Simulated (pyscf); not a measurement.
## Concerted two-bond exchange: :HSi–CH₂–Cl (SMILES [SiH]CCl) [singlet] + H₂ (SMILES [H][H]) → H₂C=SiH₂ (SMILES C=[SiH2]) + HCl (SMILES Cl)

Gas phase, singlet surface, charge 0. Bonds broken: C1–Cl7, H3–H8. Bonds formed: Si2–H3, Cl7–H8. Single points on ωB97X-D3(BJ)/def2-SVP structures (PySCF, gas phase).

Transition state (Å):

```xyz
8

C     -0.4968    -0.1232    -0.5607
Si     0.7953     0.6773     0.5780
H     -0.2662     0.6666     1.7723
H     -1.3629     0.4690    -0.8821
H     -0.1897    -0.8421    -1.3346
H      1.4715    -0.6045     1.0227
Cl    -1.6462    -1.3531     0.8026
H     -0.9250    -0.3573     1.5487
```

One imaginary mode, 1286i cm⁻¹; descent along it reached the two sides named, in the forms told below.

```tsv
bond	change	reactant side (Å)	saddle	product side
C1–Cl7	breaks	1.793	2.166	3.6
H3–H8	breaks	0.793	1.238	3.5
Si2–H3	forms	1.911	1.598	1.481
Cl7–H8	forms	2.7	1.438	1.298
```

Electronic energies relative to the separated reactants (kcal/mol):

| level | barrier | reaction energy | reverse barrier |
|---|---|---|---|
| ωB97X-D3(BJ)/def2-TZVP | 34.2 | -15.5 | 49.7 |
| PBE/def2-TZVP | 22.5 | -16.5 | 39.1 |
| r²SCAN/def2-TZVP | 23.7 | -19.2 | 42.9 |
| B3LYP-D3(BJ)/def2-TZVP | 27.5 | -17.9 | 45.4 |
| PBE0-D3(BJ)/def2-TZVP | 26.7 | -16.5 | 43.3 |
| M06-2X/def2-TZVP | 35.1 | -14.2 | 49.2 |
| ωB97M-D3(BJ)/def2-TZVP | 32.8 | -16.3 | 49.1 |
| HF/def2-TZVP | 43.8 | -21.9 | 65.7 |

With ωB97M-D3(BJ)/def2-TZVP energies and thermal terms (ideal gas, 1 atm, RRHO with modes under 100 cm⁻¹ raised to 100, one conformer, R ln 2 for chiral ones without a mode under 150 cm⁻¹), in kcal/mol:

```csv
T (K),ΔH‡,ΔG‡,ΔH,ΔG
298,32.3,40.8,-15.5,-16.5
600,31.6,49.8,-16.0,-17.3
900,31.6,58.9,-16.3,-17.9
1200,31.9,68.0,-16.5,-18.4
```

On the product side the descent ends in a complex, 4.8 kcal/mol under the separated species and 54.5 kcal/mol under the saddle at ωB97X-D3(BJ)/def2-TZVP. This saddle turned up in a search for another step; its sides and bond changes are read from the two ends of the descent. :HSi–CH₂–Cl [singlet] is closed by a dative Cl–Si contact. :HSi–CH₂–Cl [singlet] lies 46.8 kcal/mol over its isomer H₃C–Si:–Cl [singlet] (electronic energy, ωB97M-D3(BJ)/def2-TZVP). One saddle was located; it need not be the lowest between these sides.
